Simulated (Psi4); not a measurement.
# [BH4]− (SMILES [H][B-]([H])([H])[H]): M06-L/def2-SVPD (sweep point 2)

What is the energy change on altering one bond length of [BH4]− at M06-L/def2-SVPD (sweep point 2)? 

Program for the calculation: Psi4 1.11.

### 1 Starting point

[BH4]−: 5 atoms, total charge -1, spin state singlet. SMILES: `[H][B-]([H])([H])[H]`. The shape is that of a GFN2-xTB optimisation.

Bond lengths: B1–H2 1.229 Å, B1–H3 1.229 Å, B1–H4 1.229 Å, B1–H5 1.229 Å. Angles: H2–B1–H3 109.5°, H2–B1–H4 109.5°, H2–B1–H5 109.5°, H3–B1–H4 109.5°, H3–B1–H5 109.5°, H4–B1–H5 109.5°.

### 2 A single-point energy at M06-L/def2-SVPD (sweep point 2)

job.dat

```
memory 1600 mb

molecule molecule1 {
  -1 1
  B      0.000000    -0.000190    -0.000050
  H      0.011880    -0.020580     1.229120
  H      1.154650     0.011840    -0.420810
  H     -0.587600     1.007810    -0.387560
  H     -0.578930    -0.998880    -0.420690
  symmetry c1
}

set {
  basis def2-SVPD
  puream true
  scf_type pk
  dft_radial_points 99
  dft_spherical_points 590
}

energy('m06-l')
```

Command:

```console
$ psi4 -n 1 job.dat job.out
```

job.out:

```text
[...]
  Running in c1 symmetry.
[...]
  Nuclear repulsion =   10.192673175633663
[...]
  Multiplicity = 1
[...]
  Nalpha       = 5
  Nbeta        = 5
[...]
    Number of basis functions: 52
[...]
   @RKS iter   1:   -26.97313006861163   -2.74671e-01   1.11192e-02 DIIS/ADIIS
[...]
   @RKS iter   8:   -27.23011618494006   -6.39848e-09   9.97389e-08 DIIS
[...]
    Orbital Energies [Eh]
    ---------------------
    Doubly Occupied:
       1A     -6.346954     2A     -0.220618     3A     -0.033342
       4A     -0.033293     5A     -0.033266
[...]
  @RKS Final Energy:   -27.23011618494006
   => Energetics <=
    Nuclear Repulsion Energy =             10.1926731756336633
    One-Electron Energy =                 -57.7502838393502671
    Two-Electron Energy =                  26.0352346799572203
    DFT Exchange-Correlation Energy =      -5.7077402011806742
    Empirical Dispersion Energy =           0.0000000000000000
    VV10 Nonlocal Energy =                  0.0000000000000000
    Total Energy =                        -27.2301161849400550
[...]
 Multipole Moments:
 ------------------------------------------------------------------------------------
     Multipole            Electronic (a.u.)      Nuclear  (a.u.)        Total (a.u.)
 ------------------------------------------------------------------------------------
 L = 1.  Multiply by 2.5417464519 to convert [e a0] to [Debye]
 Dipole X            :          0.0000237           -0.0000000            0.0000237
 Dipole Y            :         -0.0015049            0.0007126           -0.0007923
 Dipole Z            :         -0.0006317            0.0001950           -0.0004367
 Magnitude           :                                                    0.0009050
[...]
```

It took 9 s on 1 thread of Intel Xeon Platinum 8488C (Sapphire Rapids), shared host; peak memory 1.3 GiB.

### 3 The distorted shape, same level

calc.dat

```
memory 1600 mb

molecule mol {
  -1 1
  B      0.463146     0.798765     0.336463
  H      0.475026     0.778375     1.565633
  H      1.617796     0.810795    -0.084297
  H     -0.124454     1.806765    -0.051047
  H     -0.578930    -0.998880    -0.420690
  units angstrom
  symmetry c1
}

set basis def2-SVPD
set reference rks
set puream true
set scf_type pk
set dft_radial_points 99
set dft_spherical_points 590

result, w = energy('m06-l', return_wfn=True)
```

Command:

```console
$ psi4 -n 1 calc.dat calc.out
```

calc.out:

```text
[...]
  Running in c1 symmetry.
[...]
  Nuclear repulsion =    8.998392953855452
[...]
  Multiplicity = 1
[...]
  Nalpha       = 5
  Nbeta        = 5
[...]
    Number of basis functions: 52
[...]
   @RKS iter   1:   -26.85534560487956   -2.84583e-01   1.13066e-02 DIIS/ADIIS
[...]
   @RKS iter   8:   -27.15071220886774   -5.34211e-08   9.59453e-07 DIIS
[...]
    Orbital Energies [Eh]
    ---------------------
    Doubly Occupied:
       1A     -6.441351     2A     -0.241011     3A     -0.073426
       4A     -0.073393     5A      0.010880
[...]
  @RKS Final Energy:   -27.15071220886774
   => Energetics <=
    Nuclear Repulsion Energy =              8.9983929538554523
    One-Electron Energy =                 -54.9703191958598296
    Two-Electron Energy =                  24.4037572044771238
    DFT Exchange-Correlation Energy =      -5.5825431713404834
    Empirical Dispersion Energy =           0.0000000000000000
    VV10 Nonlocal Energy =                  0.0000000000000000
    Total Energy =                        -27.1507122088677377
[...]
 Multipole Moments:
 ------------------------------------------------------------------------------------
     Multipole            Electronic (a.u.)      Nuclear  (a.u.)        Total (a.u.)
 ------------------------------------------------------------------------------------
 L = 1.  Multiply by 2.5417464519 to convert [e a0] to [Debye]
 Dipole X            :          1.0632116           -0.3474073            0.7158043
 Dipole Y            :          1.8327557           -0.5985861            1.2341696
 Dipole Z            :          0.7719542           -0.2522244            0.5197298
 Magnitude           :                                                    1.5184431
[...]
```

Run time: 9 s. Hardware: 1 thread of Intel Xeon Platinum 8488C (Sapphire Rapids), shared host; peak memory 1.3 GiB.

### 4 Summary of results

Level: M06-L/def2-SVPD (sweep point 2).

| quantity | value |
| --- | --- |
| first shape: total energy | -27.23012 Eh |
| first shape: HOMO energy | -0.91 eV |
| first shape: LUMO energy | 4.94 eV |
| first shape: HOMO–LUMO gap (to an unbound level, set by the basis) | 5.84 eV |
| distorted shape: total energy | -27.15071 Eh |
| distorted shape: HOMO energy | 0.30 eV |
| distorted shape: LUMO energy | 4.54 eV |
| distorted shape: HOMO–LUMO gap (to an unbound level, set by the basis) | 4.24 eV |
| energy change with the B1–H5 bond stretched from 1.229 to 2.211 Å | 2.161 eV |

With the B1–H5 bond stretched from 1.229 to 2.211 Å the energy rises by 2.16 eV (50 kcal/mol). The first shape isn't relaxed at this level, so the change isn't measured from a minimum. The HOMO (distorted shape) lies at positive energy, 0.30 eV, as semi-local functionals often give for anions; only total energies tell whether the electron is bound.
